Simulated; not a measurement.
## Relative stability

Two relaxed structures of CH2OS2, singlet (PBE0-D4/def2-TZVP; forces vanish, vibrations not checked).

A:

```xyz
6
angstrom
C -0.4469 -0.0618 0.1135
S 0.9874 -0.0054 0.8647
O 1.7064 -1.2902 0.7791
S -1.0225 -1.4780 -0.6785
H -2.1829 -0.9346 -1.0789
H -1.0335 0.8495 0.1353
```

B:

| atom | x (Å) | y (Å) | z (Å) |
| --- | --- | --- | --- |
| C1 | -0.0738 | 0.2561 | -0.1596 |
| S2 | 0.9521 | -0.3182 | 1.1858 |
| O3 | 1.1595 | -1.7666 | 1.1428 |
| S4 | -0.9678 | -0.6975 | -1.0705 |
| H5 | -0.0746 | 1.3507 | -0.2021 |
| H6 | 2.0228 | 0.3277 | 0.5968 |

Program: an electronic-structure code. Basis: def2-TZVPP. Cores are frozen in the correlated methods. B3LYP uses VWN-RPA correlation.

Task: Which structure is lower at CCSD(T), and by how much? (An estimate is asked for; the value comes from the calculation.)

Result: The calculation gives: A, by 0.945 eV (electronic energy, against the other). By their contacts, A is CH₂OS₂ ([O][S][CH][SH]) and B is CH₂OS₂ ([O][SH][CH][S]).

All methods give the same order:

```csv
method,E(B) − E(A) (eV)
PBE-D4,0.975
r2SCAN-D4,0.999
PBE0-D4,0.969
B3LYP-D4,0.953
wB97M-V,0.939
HF,0.821
MP2,0.982
CCSD,0.906
CCSD(T),0.945
```

The T1 diagnostic stays at or below 0.021. The restricted Hartree–Fock reference is unstable towards an unrestricted one at one or more of these structures.

Labels in which every atom is bracketed show which atoms are joined, not bond orders.

For scale, one of the runs: CCSD(T)/def2-TZVPP, 174 basis functions, launched by `dft run in.yaml --threads 2 --pin off --events-out ev --progress --plain --max-ram 4352MiB`. Time: 13 s of wall clock on 2 CPU threads of an AMD EPYC 9R45; the host was shared. Peak host memory: 1.5 GiB.
